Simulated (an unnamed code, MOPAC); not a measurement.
Process, species as SMILES: N[CH]C → C[N]C

Wanted: isomerisation energy (enthalpy at 298 K), in kcal/mol. Terms: dispersion terms only where a functional's name holds one; frozen cores in correlated levels; 6-311+G** with 5d; no spin-orbit coupling; UHF or UKS for open shells; non-relativistic. CBS marks a two-point X^-3 extrapolation of the correlation energy; Hartree-Fock from the larger set. [CCSD(T)-MP2]/basis is that difference in the basis named. First-principles rows: single points at B3LYP-D3(BJ) geometries (unnamed code), with unscaled harmonic terms from B3LYP/6-31G* at its own minima. Semi-empirical rows: MOPAC heats of formation at their own minima for 298 K.

```tsv
species	coefficient	E at B3LYP/6-311+G** (unnamed code), Eh	E at PBE/def2-TZVPD (unnamed code), Eh	H(298 K) - E, kcal/mol	heat of formation at MNDO (MOPAC), kcal/mol
C[CH]N	-1	-134.56782	-134.39268	53.08	4.91
C[N]C	+1	-134.55138	-134.37476	52.29	24.98
```

Coupled cluster (unnamed code) is a level with limits of its own, used here on species with T1 under 0.025 (0.045 for open shells) and stable references: RI-MP2/CBS(cc-pVTZ,cc-pVQZ)+[CCSD(T)-MP2]/cc-pVTZ. Value to compare with, RI-MP2/CBS(cc-pVTZ,cc-pVQZ)+[CCSD(T)-MP2]/cc-pVTZ (unnamed code): 10.1 kcal/mol. 1 Eh = 627.5095 kcal/mol.

Task: Compute it at each level from the table, and compare with RI-MP2/CBS(cc-pVTZ,cc-pVQZ)+[CCSD(T)-MP2]/cc-pVTZ (unnamed code).

Result: 
- B3LYP/6-311+G**: the sum of coefficient times E is 0.01644 Eh, or 10.32 kcal/mol; the thermal terms add -0.79. Result: 9.5 kcal/mol. Its difference against RI-MP2/CBS(cc-pVTZ,cc-pVQZ)+[CCSD(T)-MP2]/cc-pVTZ (unnamed code) is -0.6 kcal/mol.
- PBE/def2-TZVPD: the sum of coefficient times E is 0.01792 Eh, or 11.24 kcal/mol; the thermal terms add -0.79. Result: 10.5 kcal/mol. Its difference against RI-MP2/CBS(cc-pVTZ,cc-pVQZ)+[CCSD(T)-MP2]/cc-pVTZ (unnamed code) is 0.4 kcal/mol.
- MNDO: the sum of coefficient times heat of formation is 20.07 kcal/mol; it needs no thermal term. Its difference against RI-MP2/CBS(cc-pVTZ,cc-pVQZ)+[CCSD(T)-MP2]/cc-pVTZ (unnamed code) is 10.0 kcal/mol.
